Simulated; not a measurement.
For InSe (R3m, No. 160), PBE (PAW) gives:

| Quantity | Result |
|---|---|
| lattice constant a | 4.087 Å |
| lattice parameter c | 27.803 Å |
| enthalpy of formation | -0.526 eV/atom |

**Question.** What does r²SCAN+rVV10 (plane waves, PAW) give for the same quantities?

**Answer.** 
- lattice constant a: 4.019 Å (decreases by 1.7 %)
- lattice parameter c: 25.260 Å (decreases by 9.1 %)
- formation enthalpy: -0.654 eV/atom (moves by -0.128 eV/atom)

Changes are worked out from the printed values.

Unless a cell is named, each level is at its own relaxed cell (PBE 33.52, r²SCAN+rVV10 29.44 Å³/atom).

Levels without +SOC leave out spin–orbit coupling, which shifts energies and cells of such heavy elements.

Caveats: the cell comes from a level without a dispersion term, which matters for the spacing of layers, chains or molecules (PBE). The program's density-functional and Hartree–Fock values are scalar-relativistic unless marked +SOC, with PAW data made under PBE.
